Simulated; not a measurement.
bcc Na was calculated with LDA (plane waves, PAW).

Run with plane-wave cutoff 520 eV, 22×22×22 k mesh, Fermi–Dirac smearing of a width set by the program, scalar-relativistic PAW data made under PBE.

Computed at the level's own relaxed cell.

Hill averages of the elastic tensor: K = 9.1 GPa, G = 3.3 GPa. Volume 33.318 Å³/atom, mean atomic mass 22.990 u.

Work out the density, the sound velocities of a polycrystal and the elastic Debye temperature at this level.

ρ = 1.66054 × 22.990/33.318 = 1.146 g/cm³. v_l = √[(K + 4G/3)/ρ] = 3.432 km/s and v_t = √(G/ρ) = 1.697 km/s. The mean follows from 3/v_m³ = 1/v_l³ + 2/v_t³: v_m = 1.905 km/s. Θ_D = (ħ/k_B) v_m (6π²/V)^(1/3) = 76.38 K Å s/km × 1.905 × 1.2113 Å⁻¹ = 176 K, counting all atoms of the cell.
